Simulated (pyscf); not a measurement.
Elementary routes open to formic acid (O=CH–OH) + silane (SiH₄) in the gas phase (singlet surface):
A. O=CH–O–SiH₃ + hydrogen (H₂) (H–O, H–Si broken; O–Si, H–H formed; Si binds to the hydroxyl O)
B. silanol (HO–SiH₃) + formaldehyde (H₂C=O) (C–O, H–Si broken; O–Si, C–H formed)
C. O=CH–O–SiH₃ + hydrogen (H₂) (H–O, H–Si broken; O–Si, H–H formed; Si binds to the carbonyl O)
D. HO–CH₂–O–SiH₃ (H–Si broken; C–H, O–Si formed)

Single points on ωB97X-D3(BJ)/def2-SVP structures (PySCF, gas phase).

Rank the routes by free-energy barrier at 900 K, lowest first, for ωB97M-D3(BJ)/def2-TZVP energies (ideal gas, 1 atm, RRHO with modes under 100 cm⁻¹ raised to 100, one conformer, R ln 2 for chiral ones without a mode under 150 cm⁻¹).

C (2.55 eV), A (3.08 eV), D (3.11 eV), B (3.37 eV)

Route C is the fastest of these, ahead of the next by 0.54 eV. The most stable products are those of B (ΔG = -0.61 eV), whose barrier is 0.82 eV higher: the kinetic and the thermodynamic product differ. At 298 K C is still the fastest. B: On the product side the descent ends in a complex (not fully relaxed), 0.24 eV under the separated species and 2.67 eV under the saddle at ωB97X-D3(BJ)/def2-TZVP. D: On the product side the descent ends in a point that may be a rotor saddle (no frequency run), 0.09 eV over the lowest minimum found and 2.71 eV under the saddle at ωB97X-D3(BJ)/def2-TZVP. Only these routes are compared; each barrier is that of the saddle found, and lower ones may exist.
